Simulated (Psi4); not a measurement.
# UCAM-B3LYP/cc-pVQZ (density fitting, sweep point 6) run of SiH3O2 (SMILES [O][SiH2]O)

What is the vertical doublet–quartet gap of SiH3O2 at UCAM-B3LYP/cc-pVQZ (density fitting, sweep point 6)? 

The calculation is run with Psi4 1.11.

### Step 1. Starting point

The species is SiH3O2 (6 atoms), meant as a doublet with charge 0. SMILES: `[O][SiH2]O`. The coordinates come from a PBE0-D4/def2-TZVP relaxation. This is one conformer, not always the lowest.

Bond lengths: O1–Si2 1.647 Å, Si2–O3 1.632 Å, Si2–H4 1.494 Å, Si2–H5 1.479 Å, O3–H6 0.959 Å. Angles: O1–Si2–O3 117.2°, O1–Si2–H4 98.3°, O1–Si2–H5 110.2°, O3–Si2–H4 112.7°, O3–Si2–H5 105.0°, Si2–O3–H6 119.0°, H4–Si2–H5 113.8°.

### Step 2. The energy at UCAM-B3LYP/cc-pVQZ (density fitting, sweep point 6)

Input file calc.inp:

```
memory 1600 mb

molecule molecule1 {
  0 2
  O     -1.671900    -0.490300     0.111200
  Si    -0.205500     0.160400    -0.263400
  O      0.949700     0.110200     0.888500
  H      0.117000    -0.700300    -1.441700
  H     -0.353500     1.594200    -0.594000
  H      1.206400    -0.738300     1.253100
  symmetry c1
}

set globals {
  basis cc-pVQZ
  reference uks
  puream true
  scf_type df
  dft_radial_points 99
  dft_spherical_points 590
  maxiter 150
}

energy_value, wavefunction = energy('cam-b3lyp', return_wfn=True)
```

Run with:

```console
$ psi4 -n 1 calc.inp calc.out
```

calc.out:

```text
Psi4 1.11 release

   => Loading Basis Set <=

    Name: CC-PVQZ
    Role: ORBITAL
    Keyword: BASIS

         ---------------------------------------------------------
                                   SCF
                              UKS Reference
                        1 Threads,   1525 MiB Core
         ---------------------------------------------------------

  ==> Geometry <==

    Molecular point group: c1
    Full point group: C1

    Geometry (in Angstrom), charge = 0, multiplicity = 2:

       Center              X                  Y                   Z               Mass
    ------------   -----------------  -----------------  -----------------  -----------------
         O           -1.412759875940    -0.467513125974    -0.013141024275    15.994914619570
         SI           0.053640124060     0.183186874026    -0.387741024275    27.976926534650
         O            1.208840124060     0.132986874026     0.764158975725    15.994914619570
         H            0.376140124060    -0.677513125974    -1.566041024275     1.007825032230
         H           -0.094359875940     1.616986874026    -0.718341024275     1.007825032230
         H            1.465540124060    -0.715513125974     1.128758975725     1.007825032230

  Running in c1 symmetry.

  Rotational constants: A =      0.90392  B =      0.24532  C =      0.20984 [cm^-1]
  Rotational constants: A =  27098.87936  B =   7354.54608  C =   6290.94346 [MHz]
  Nuclear repulsion =  110.735256126197982

  Charge       = 0
  Multiplicity = 2
  Electrons    = 33
  Nalpha       = 17
  Nbeta        = 16

  ==> Algorithm <==

  SCF Algorithm Type is DF.
  DIIS enabled.
  MOM disabled.
  Fractional occupation disabled.
  Guess Type is SAD.
  Energy threshold   = 1.00e-06
  Density threshold  = 1.00e-06
  Integral threshold = 1.00e-12

  ==> Primary Basis <==

  Basis Set: CC-PVQZ
    Blend: CC-PVQZ
    Number of shells: 77
    Number of basis functions: 259
    Number of Cartesian functions: 319
    Spherical Harmonics?: true
    Max angular momentum: 4

  ==> DFT Potential <==

   => LibXC <=

    Version 7.1.2

   => Composite Functional: CAM-B3LYP <=

    CAM-B3LYP Hyb-GGA Exchange-Correlation Functional

    Deriv               =              1
    GGA                 =           TRUE
    Meta                =          FALSE

    Exchange Hybrid     =           TRUE
    MP2 Hybrid          =          FALSE

   => Exchange Functionals <=

    0.3500         Becke 88 [omega = 0.3300]
    0.4600   Short-range recipe for B88 functional - erf [omega = 0.3300]

   => Exact (HF) Exchange <=

    0.4600            HF,LR [omega = 0.3300]
    0.1900               HF

   => Correlation Functionals <=

    0.1900   Vosko, Wilk & Nusair (VWN5)
    0.8100   Lee, Yang & Parr

   => LibXC Density Thresholds  <==

    XC_HYB_GGA_XC_CAM_B3LYP:  1.00E-14

   => Molecular Quadrature <=

    Radial Scheme          =       TREUTLER
    Pruning Scheme         =           NONE
    Nuclear Scheme         =       TREUTLER

    Blocking Scheme        =         OCTREE
    BS radius alpha        =              1
    Pruning alpha          =              1
    Radial Points          =             99
    Spherical Points       =            590
    Total Points           =         337389
    Total Blocks           =           2466
    Max Points             =            256
    Max Functions          =            258
    Weights Tolerance      =       1.00E-15

   => Loading Basis Set <=

    Name: (CC-PVQZ AUX)
    Role: JKFIT
    Keyword: DF_BASIS_SCF

  ==> Integral Setup <==

  DFHelper Memory: AOs need 0.764 GiB; user supplied 0.764 GiB.
  SCF_SUBTYPE=INCORE selected. In-core MEM_DF algorithm will be used.
  Using in-core AOs.

  ==> MemDFJK: Density-Fitted J/K Matrices <==

    J tasked:                   Yes
    K tasked:                   Yes
    wK tasked:                  Yes
    Omega:                3.300E-01
    Memory [MiB]:               782
    Algorithm:                 Core
    Schwarz Cutoff:           1E-12
    Mask sparsity (%):       3.0948
    Fitting Condition:        1E-10

   => Auxiliary Basis Set <=

  Basis Set: (CC-PVQZ AUX)
    Blend: CC-PVQZ-JKFIT
    Number of shells: 135
    Number of basis functions: 513
    Number of Cartesian functions: 673
    Spherical Harmonics?: true
    Max angular momentum: 5

  Cached 16.7% of DFT collocation blocks in 0.306 [GiB].

  Minimum eigenvalue in the overlap matrix is 1.5204673176E-04.
  Reciprocal condition number of the overlap matrix is 2.2804877911E-05.
    Using symmetric orthogonalization.

  ==> Pre-Iterations <==

  SCF Guess: Superposition of Atomic Densities via on-the-fly atomic UHF (no occupation information).

   -------------------------
    Irrep   Nso     Nmo
   -------------------------
     A        259     259
   -------------------------
    Total     259     259
   -------------------------

  ==> Iterations <==

                           Total Energy        Delta E     RMS |[F,P]|

   @DF-UKS iter SAD:  -440.99517930700762   -4.40995e+02   0.00000e+00
   @DF-UKS iter   1:  -441.42682264843285   -4.31643e-01   3.66278e-03 DIIS/ADIIS
   @DF-UKS iter   2:  -440.75679584180091    6.70027e-01   6.09776e-03 DIIS/ADIIS
   @DF-UKS iter   3:  -441.77410157143987   -1.01731e+00   7.27767e-04 DIIS/ADIIS
   @DF-UKS iter   4:  -441.78561134760378   -1.15098e-02   6.49034e-04 DIIS/ADIIS
   @DF-UKS iter   5:  -441.79782185281471   -1.22105e-02   1.67011e-04 DIIS/ADIIS
   @DF-UKS iter   6:  -441.80046523154385   -2.64338e-03   6.54017e-05 DIIS
   @DF-UKS iter   7:  -441.80122652637345   -7.61295e-04   2.17905e-05 DIIS
   @DF-UKS iter   8:  -441.80128487546637   -5.83491e-05   1.14747e-05 DIIS
   @DF-UKS iter   9:  -441.80131018857787   -2.53131e-05   5.81669e-06 DIIS
   @DF-UKS iter  10:  -441.80132148124528   -1.12927e-05   4.51320e-06 DIIS
   @DF-UKS iter  11:  -441.80133465706501   -1.31758e-05   3.75738e-06 DIIS
   @DF-UKS iter  12:  -441.80135288308412   -1.82260e-05   2.85479e-06 DIIS
   @DF-UKS iter  13:  -441.80136131802220   -8.43494e-06   2.43470e-06 DIIS
   @DF-UKS iter  14:  -441.80137212649390   -1.08085e-05   1.68846e-06 DIIS
   @DF-UKS iter  15:  -441.80137899797785   -6.87148e-06   6.04667e-07 DIIS
   @DF-UKS iter  16:  -441.80137946086711   -4.62889e-07   1.82061e-07 DIIS
  Energy and wave function converged.

  ==> Post-Iterations <==

   Electrons on quadrature grid:
      Nalpha   =   17.0000000850 ; deviation = 8.497e-08
      Nbeta    =   16.0000000725 ; deviation = 7.249e-08
      Ntotal   =   33.0000001575 ; deviation = 1.575e-07

   @Spin Contamination Metric:   4.796687339E-03
   @S^2 Expected:                7.500000000E-01
   @S^2 Observed:                7.547966873E-01
   @S   Expected:                5.000000000E-01
   @S   Observed:                5.000000000E-01

    Orbital Energies [Eh]
    ---------------------

    Alpha Occupied:

       1A    -66.257699     2A    -19.255072     3A    -19.217108
       4A     -5.396470     5A     -3.757140     6A     -3.756374
       7A     -3.755457     8A     -1.111076     9A     -1.076615
      10A     -0.657709    11A     -0.561884    12A     -0.513166
      13A     -0.488027    14A     -0.470212    15A     -0.429991
      16A     -0.416875    17A     -0.398370

    Alpha Virtual:

      18A      0.037247    19A      0.060905    20A      0.096970
      21A      0.100493    22A      0.116093    23A      0.145877
      24A      0.170986    25A      0.199524    26A      0.227325
      27A      0.242228    28A      0.260423    29A      0.298339
      30A      0.321304    31A      0.338161    32A      0.353282
      33A      0.407192    34A      0.440392    35A      0.446963
      36A      0.492637    37A      0.518224    38A      0.551823
      39A      0.561651    40A      0.577701    41A      0.630319
      42A      0.644445    43A      0.667599    44A      0.682811
      45A      0.695088    46A      0.709828    47A      0.729740
      48A      0.744968    49A      0.779650    50A      0.796425
      51A      0.815880    52A      0.819830    53A      0.844239
      54A      0.879730    55A      0.894891    56A      0.952179
      57A      0.974705    58A      0.986182    59A      1.004876
      60A      1.016518    61A      1.061400    62A      1.108520
      63A      1.127261    64A      1.191055    65A      1.231072
      66A      1.270788    67A      1.280042    68A      1.336579
      69A      1.344789    70A      1.414019    71A      1.442026
      72A      1.494666    73A      1.538347    74A      1.564724
      75A      1.597993    76A      1.662305    77A      1.707303
      78A      1.724967    79A      1.743887    80A      1.826841
      81A      1.885661    82A      1.940131    83A      1.943931
      84A      1.968127    85A      2.039354    86A      2.045970
      87A      2.075024    88A      2.101885    89A      2.139611
      90A      2.155423    91A      2.178763    92A      2.190267
      93A      2.194128    94A      2.234892    95A      2.254067
      96A      2.264787    97A      2.281836    98A      2.328320
      99A      2.353656   100A      2.377305   101A      2.381400
     102A      2.433024   103A      2.446454   104A      2.468368
     105A      2.490477   106A      2.541285   107A      2.568532
     108A      2.610805   109A      2.625964   110A      2.661971
     111A      2.679467   112A      2.725829   113A      2.777861
     114A      2.815780   115A      2.835513   116A      2.855104
     117A      2.912603   118A      2.935383   119A      2.988544
     120A      3.003651   121A      3.075157   122A      3.124914
     123A      3.174457   124A      3.189695   125A      3.232684
     126A      3.265652   127A      3.301170   128A      3.340566
     129A      3.345772   130A      3.398184   131A      3.504775
     132A      3.548220   133A      3.600394   134A      3.631788
     135A      3.647310   136A      3.729504   137A      3.770182
     138A      3.798121   139A      3.898040   140A      3.924083
     141A      3.998382   142A      4.034322   143A      4.086395
     144A      4.108600   145A      4.167934   146A      4.194746
     147A      4.231034   148A      4.293962   149A      4.472729
     150A      4.500327   151A      4.516575   152A      4.558729
     153A      4.588416   154A      4.639521   155A      4.840965
     156A      4.938713   157A      5.188051   158A      5.874458
     159A      5.883266   160A      5.884935   161A      5.910569
     162A      5.949647   163A      5.970676   164A      6.102661
     165A      6.149032   166A      6.207720   167A      6.338515
     168A      6.400885   169A      6.435532   170A      6.440547
     171A      6.494693   172A      6.561758   173A      6.634093
     174A      6.736368   175A      6.758541   176A      7.153972
     177A      7.221544   178A      7.259059   179A      7.314157
     180A      7.367543   181A      7.604864   182A      7.708482
     183A      7.798847   184A      7.843998   185A      7.866087
     186A      7.872728   187A      7.903813   188A      7.937812
     189A      7.959182   190A      8.018803   191A      8.088745
     192A      8.120998   193A      8.163643   194A      8.169240
     195A      8.236349   196A      8.343458   197A      8.545116
     198A      8.610916   199A      8.636202   200A      8.664620
     201A      8.692152   202A      8.727625   203A      8.767844
     204A      8.850692   205A      8.867288   206A      8.901368
     207A      8.915947   208A      8.931183   209A      8.980185
     210A      8.983071   211A      9.047703   212A      9.054655
     213A      9.074915   214A      9.087021   215A      9.116043
     216A      9.152155   217A      9.187503   218A      9.263054
     219A      9.336225   220A      9.729845   221A      9.958671
     222A     10.006303   223A     10.155694   224A     10.172892
     225A     10.246313   226A     10.269840   227A     10.762254
     228A     10.842065   229A     10.871698   230A     10.948303
     231A     10.980290   232A     11.018986   233A     11.060702
     234A     11.144047   235A     11.196838   236A     11.246699
     237A     11.279741   238A     11.375466   239A     11.427475
     240A     11.519777   241A     11.608244   242A     11.690268
     243A     11.836661   244A     11.889117   245A     12.020925
     246A     12.039511   247A     12.171109   248A     12.291870
     249A     12.303053   250A     12.386370   251A     12.429003
     252A     12.553192   253A     13.412714   254A     13.933111
     255A     13.969582   256A     14.009964   257A     16.139088
     258A     40.173889   259A     42.079989

    Beta Occupied:

       1A    -66.257995     2A    -19.231617     3A    -19.217250
       4A     -5.396818     5A     -3.757529     6A     -3.756707
       7A     -3.755906     8A     -1.109194     9A     -1.011545
      10A     -0.654261    11A     -0.547262    12A     -0.482132
      13A     -0.470232    14A     -0.428675    15A     -0.405358
      16A     -0.394940

    Beta Virtual:

      17A     -0.132501    18A      0.038322    19A      0.062309
      20A      0.098656    21A      0.102798    22A      0.120597
      23A      0.152234    24A      0.175336    25A      0.200703
      26A      0.228030    27A      0.251745    28A      0.264671
      29A      0.301717    30A      0.322893    31A      0.341940
      32A      0.356094    33A      0.411950    34A      0.442184
      35A      0.449847    36A      0.496406    37A      0.522148
      38A      0.559088    39A      0.566339    40A      0.589791
      41A      0.632805    42A      0.649400    43A      0.668452
      44A      0.690469    45A      0.698695    46A      0.712144
      47A      0.733038    48A      0.747429    49A      0.783510
      50A      0.801422    51A      0.819327    52A      0.824093
      53A      0.850024    54A      0.881810    55A      0.899086
      56A      0.955090    57A      0.979058    58A      0.989690
      59A      1.011254    60A      1.019304    61A      1.066261
      62A      1.110631    63A      1.133395    64A      1.198557
      65A      1.236338    66A      1.276242    67A      1.287926
      68A      1.347102    69A      1.358013    70A      1.415484
      71A      1.444376    72A      1.500854    73A      1.545044
      74A      1.571295    75A      1.615653    76A      1.666878
      77A      1.711232    78A      1.728421    79A      1.749303
      80A      1.830063    81A      1.890012    82A      1.941924
      83A      1.947148    84A      1.971139    85A      2.042064
      86A      2.048652    87A      2.079086    88A      2.106897
      89A      2.144165    90A      2.169721    91A      2.183964
      92A      2.195465    93A      2.197776    94A      2.242020
      95A      2.255365    96A      2.271711    97A      2.289292
      98A      2.331117    99A      2.356464   100A      2.379620
     101A      2.385744   102A      2.435455   103A      2.449628
     104A      2.473566   105A      2.494789   106A      2.547180
     107A      2.576203   108A      2.613358   109A      2.632117
     110A      2.668041   111A      2.686124   112A      2.731110
     113A      2.781190   114A      2.822755   115A      2.844388
     116A      2.860809   117A      2.921292   118A      2.948729
     119A      3.004666   120A      3.009437   121A      3.084149
     122A      3.139289   123A      3.179793   124A      3.203041
     125A      3.240542   126A      3.279477   127A      3.323485
     128A      3.347570   129A      3.353902   130A      3.413365
     131A      3.515695   132A      3.552222   133A      3.609839
     134A      3.645832   135A      3.667096   136A      3.744017
     137A      3.786310   138A      3.808369   139A      3.911082
     140A      3.951505   141A      4.039528   142A      4.064719
     143A      4.094559   144A      4.117359   145A      4.181506
     146A      4.210245   147A      4.245359   148A      4.312378
     149A      4.481914   150A      4.520435   151A      4.533750
     152A      4.566111   153A      4.598229   154A      4.645176
     155A      4.847154   156A      4.943125   157A      5.188499
     158A      5.876359   159A      5.883566   160A      5.890585
     161A      5.917487   162A      5.957374   163A      5.976682
     164A      6.109509   165A      6.155949   166A      6.214593
     167A      6.345645   168A      6.407338   169A      6.441877
     170A      6.447973   171A      6.501859   172A      6.567871
     173A      6.639571   174A      6.737578   175A      6.762239
     176A      7.154288   177A      7.222159   178A      7.269015
     179A      7.320886   180A      7.374177   181A      7.618523
     182A      7.717529   183A      7.802809   184A      7.852030
     185A      7.874226   186A      7.876777   187A      7.906153
     188A      7.939669   189A      7.970151   190A      8.029716
     191A      8.096884   192A      8.130144   193A      8.173627
     194A      8.180939   195A      8.241180   196A      8.349511
     197A      8.547275   198A      8.615042   199A      8.644662
     200A      8.677839   201A      8.707290   202A      8.734755
     203A      8.778519   204A      8.895164   205A      8.923685
     206A      8.929413   207A      8.939925   208A      8.975887
     209A      9.000852   210A      9.023359   211A      9.060220
     212A      9.061802   213A      9.093866   214A      9.115742
     215A      9.148280   216A      9.176935   217A      9.190270
     218A      9.268408   219A      9.339596   220A      9.731023
     221A     10.023967   222A     10.052850   223A     10.156986
     224A     10.179908   225A     10.247355   226A     10.270835
     227A     10.764788   228A     10.866890   229A     10.875220
     230A     10.991339   231A     11.044140   232A     11.066533
     233A     11.078882   234A     11.201197   235A     11.238013
     236A     11.265506   237A     11.285975   238A     11.380260
     239A     11.432766   240A     11.576416   241A     11.625196
     242A     11.694750   243A     11.844923   244A     11.890530
     245A     12.109019   246A     12.128308   247A     12.172467
     248A     12.308096   249A     12.376397   250A     12.392176
     251A     12.442460   252A     12.579148   253A     13.417020
     254A     13.932860   255A     13.969919   256A     14.009811
     257A     16.138953   258A     40.202345   259A     42.079891

    Final Occupation by Irrep:
              A
    DOCC [    16 ]
    SOCC [     1 ]
    NA   [    17 ]
    NB   [    16 ]

  @DF-UKS Final Energy:  -441.80137946086711

   => Energetics <=

    Nuclear Repulsion Energy =            110.7352561261979815
    One-Electron Energy =                -830.4478923917752127
    Two-Electron Energy =                 307.2765778208984671
    DFT Exchange-Correlation Energy =     -29.3653210161883784
    Empirical Dispersion Energy =           0.0000000000000000
    VV10 Nonlocal Energy =                  0.0000000000000000
    Total Energy =                       -441.8013794608671105

  UHF NO Occupations:
  HONO-2 :   15  A 1.9994443
  HONO-1 :   16  A 1.9988332
  HONO-0 :   17  A 1.0000000
  LUNO+0 :   18  A 0.0011668
  LUNO+1 :   19  A 0.0005557
  LUNO+2 :   20  A 0.0003744
  LUNO+3 :   21  A 0.0002125

Computation Completed

Properties will be evaluated at   0.000000,   0.000000,   0.000000 [a0]

Properties computed using the SCF density matrix

 Multipole Moments:

 ------------------------------------------------------------------------------------
     Multipole            Electronic (a.u.)      Nuclear  (a.u.)        Total (a.u.)
 ------------------------------------------------------------------------------------

 L = 1.  Multiply by 2.5417464519 to convert [e a0] to [Debye]
 Dipole X            :         -1.0562628            1.6382491            0.5819863
 Dipole Y            :         -0.4426840            0.2123426           -0.2303415
 Dipole Z            :          1.0144200           -1.0882060           -0.0737859
 Magnitude           :                                                    0.6302457

 ------------------------------------------------------------------------------------

	total time  =        265 seconds =       4.42 minutes

    Psi4 run time: 0:04:25.32
```

Run time: 4.5 min. Hardware: 1 thread of Intel Xeon at 2.50GHz (Skylake/Cascade Lake), shared host; peak memory 1.4 GiB.

[end of part 1 of 2]
